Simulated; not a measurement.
Reaction (substitution at a C–C bond): `C#CCCC` + `NCN` → `C#CNCN` + propane

Gas-phase electronic energies from the program, PBE0-D4/def2-TZVP geometries. CBS: MP2 limit from def2 TZ/QZ plus the TZ coupled-cluster correction, frozen cores. One conformer a species, not always the lowest.

```json
{"species": "`C#CCCC`", "CCSD(T)/CBS(def2) energy (Eh)": "-195.01798"}
{"species": "`NCN`", "CCSD(T)/CBS(def2) energy (Eh)": "-151.05695"}
{"species": "`C#CNCN`", "CCSD(T)/CBS(def2) energy (Eh)": "-227.08257"}
{"species": "`CCC`", "CCSD(T)/CBS(def2) energy (Eh)": "-118.98051"}
```

Problem. Work out ΔE.

Solution. ΔE = (-227.08257) + (-118.98051) − (-195.01798) − (-151.05695) = 0.01185 Eh = +31.1 kJ/mol.

Largest T1 diagnostic among the species: 0.012.

In def2-TZVPP, CCSD(T) changes the Hartree–Fock value by +5.0 kJ/mol (the triples alone add −0.4 kJ/mol) and MP2 changes it by +5.2 kJ/mol.

Wall-clock times of runs on species here: PBE0-D4/def2-TZVP vibrational analysis (3 runs), 65 s to 2.6 min each. They ran on 2 to 4 threads of Arm Neoverse V1 (where recorded). Some shared hosts; development build.
